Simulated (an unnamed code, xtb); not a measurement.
System: fluoromethane, CH₃F, charge 0, multiplicity 1. SMILES: CF

Atoms: C1, F2, H3, H4, H5. Bonds: C1-F2, C1-H3, C1-H4, C1-H5.

Optimised bond lengths (Å) and angles (degrees) at several levels: GFN-FF with xtb; GFN2-xTB with xtb; SVWN5/def2-TZVP with the unnamed code; r2SCAN/def2-TZVP with the unnamed code; wB97X-V/def2-TZVP with the unnamed code.

```tsv
coordinate	GFN-FF	GFN2-xTB	SVWN5/def2-TZVP	r2SCAN/def2-TZVP	wB97X-V/def2-TZVP
C1-F2	1.322	1.364	1.371	1.387	1.386
C1-H3	1.092	1.090	1.103	1.092	1.093
F2-C1-H3	109.7	108.1	109.4	108.8	108.8
H3-C1-H4	109.3	110.8	109.6	110.1	110.1
```
